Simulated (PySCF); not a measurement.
Compound: cyclopropylacetonitrile, C5H7N.
Bonds: N1–C2 (triple), C2–C3, C3–C4, C4–C5, C5–C6, C4–C6. Hydrogens: H7, H8 on C3; H9 on C4; H10, H11 on C5; H12, H13 on C6.

Torsions of this conformer, `[N:1]#[C:2][CH2:3][CH:4]1[CH2:5][CH2:6]1`: C2–C3–C4–C5 85°.

The closed-shell ground state was solved at several levels (PySCF, density fitting, gas phase, non-relativistic). Geometry: GFN2-xTB, one conformer, isolated molecule.

```tsv
level	basis functions	total energy (Eh)	HOMO (eV)	LUMO (eV)	gap (eV)	dipole (D)
PBE0/pcSseg-1	137	-249.1196	-8.78	0.80	9.58	4.07
CAM-B3LYP/def2-SVPD	176	-249.1388	-10.20	1.15	11.35	4.17
B3LYP/pcJ-1	232	-249.4656	-8.52	0.54	9.06	4.06
```

Estimate the row for PBE0/def2-SVPD, a basis of 176 functions; the other rows only guide the guess.

Total energy -248.9807 Eh, HOMO -8.80 eV, LUMO 0.47 eV, gap 9.27 eV, dipole 4.15 D.

Over all these levels, which gives the widest orbital gap and which the narrowest?

CAM-B3LYP/def2-SVPD (range-separated hybrid) has the widest, 11.35 eV, and B3LYP/pcJ-1 (global hybrid, 20 % exact exchange) the narrowest, 9.06 eV. Functional and basis both differ between the two, so the spread mixes both effects.

How far do the dipole and the HOMO energy spread over the levels?

The dipole runs from 4.06 to 4.17 D (mean 4.11 D) and the HOMO from -10.20 to -8.52 eV.

Wall time of the runs with 13 atoms in the input: PBE0/pcSseg-1 NMR shielding, 12 s; TDDFT CAM-B3LYP/def2-SVPD, 18 s; TDDFT PBE0/def2-SVPD, 20 s; B3LYP/pcJ-1 indirect spin-spin coupling, 32 s. They ran on one thread of Arm Neoverse V1 (where recorded). This isn't a like-for-like benchmark. Some hosts were shared with other jobs.
